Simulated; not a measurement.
**H4MgN2: ladder of basis sets from a Python script**

Wanted for H4MgN2: a ladder of basis sets. SMILES: [NH2][Mg][NH2].

Program: an electronic-structure code, driven from Python. The levels of theory stand in the script. These are calculated values, not measurements.

### Step 1. The structure

Bond lengths: N1–Mg2 2.032 Å, Mg2–N3 2.050 Å, N1–H4 0.981 Å, N1–H5 1.088 Å, N3–H6 1.040 Å, N3–H7 1.052 Å. Angles: N1–Mg2–N3 178.9°, Mg2–N1–H4 107.9°, Mg2–N1–H5 107.8°, H4–N1–H5 107.0°, Mg2–N3–H6 108.7°, Mg2–N3–H7 110.2°, H6–N3–H7 105.1°.

Input file h4mgn2.xyz:

```xyz
7

N    -1.53630   -0.00950   -1.38550
Mg    0.15610    0.04760   -0.26210
N     1.87130    0.06690    0.86130
H    -1.96720   -0.87870   -1.23680
H    -2.21410    0.75170   -1.00420
H     1.95040   -0.84010    1.36360
H     1.80100    0.79410    1.61800
```

### Step 2. Script

h4mgn2.py reads:

```python
"""How the energy of H4MgN2 converges with the basis."""

import dft as az


def main() -> None:
    h4mgn2 = az.Crystal.molecule_from_extxyz("h4mgn2.xyz")

    base = h4mgn2.calculation().functional("B3LYP", dispersion="d3bj")

    energies = {}
    for basis in ["cc-pVDZ", "cc-pVTZ"]:
        r = base.basis(gaussian=basis).run(threads=1, backend="cpu").report
        size = r["n_frozen"] + r["n_occupied"][0] + r["n_virtual"][0]
        energies[basis] = (r["reference_energy_ev"] / 27.211386246, r["free_energy_ev"] / 27.211386246)
        print(f"{basis:14s} {size:4d} orbitals  reference {energies[basis][0]:14.6f} Ha  total {energies[basis][1]:14.6f} Ha")

    last = energies["cc-pVTZ"][1]
    for basis, (_, total) in energies.items():
        print(f"{basis:14s} lies {27.211386 * (total - last):9.4f} eV above cc-pVTZ")


if __name__ == "__main__":
    main()
```

### Step 3. The input behind the calls

The engine receives this input (first run):

```yaml
crystal:
  periodic: [false, false, false]
  atoms:
    - { symbol: "N", position_ang: [-1.5363, -0.0095, -1.3855] }
    - { symbol: Mg, position_ang: [0.1561, 0.0476, -0.2621] }
    - { symbol: "N", position_ang: [1.8713, 0.0669, 0.8613] }
    - { symbol: H, position_ang: [-1.9672, -0.8787, -1.2368] }
    - { symbol: H, position_ang: [-2.2141, 0.7517, -1.0042] }
    - { symbol: H, position_ang: [1.9504, -0.8401, 1.3636] }
    - { symbol: H, position_ang: [1.801, 0.7941, 1.618] }
basis:
  gaussian:
    orbitals: cc-pVDZ
hamiltonian:
  xc: b3lyp
  dispersion: d3bj
```

### Step 4. Running it

Launch:

```sh
$ python h4mgn2.py
```

Log:

```text
cc-pVDZ          66 orbitals  reference    -312.023037 Ha  total    -312.028831 Ha
cc-pVTZ         150 orbitals  reference    -312.083361 Ha  total    -312.089155 Ha
cc-pVDZ        lies    1.6415 eV above cc-pVTZ
cc-pVTZ        lies    0.0000 eV above cc-pVTZ
```

Wall time 3.8 s (1 thread of Arm Neoverse V2, shared host); peak memory 0.28 GiB.

### Step 5. What changed from run to run

The engine's inputs for the other runs:

Run 2, against run 1:

```diff
@@ -13 +13 @@
-    orbitals: cc-pVDZ
+    orbitals: cc-pVTZ
```

### Step 6. What each run gave

One row for each of the 2 runs:

```
run    basis  energy (eV)  SCF cycles  CPU time (s)
  1  cc-pVDZ   -8490.7370          15           1.1
  2  cc-pVTZ   -8492.3785          15           2.4
```

### Step 7. Results

```
     quantity  value
runs compared      2
```

**Reading.** Against cc-pVDZ: cc-pVTZ -60.3 mHa. The last step alone is -60.32 mHa. From the first set to the last the time grows from 1.1 to 2.4 s. What to keep in mind:
- The drop along the ladder measures the basis error, and is no property of the molecule.
- The geometry is a force-field or estimated start, not a minimum of this method, and the last set is no limit. Much of the fall in a total is atomic energy, which cancels in bond and reaction energies.
- Total less reference energy is the dispersion correction.
- b3lyp holds the VWN-RPA fit, as in Gaussian; the form of ORCA and Turbomole is b3lyp5.
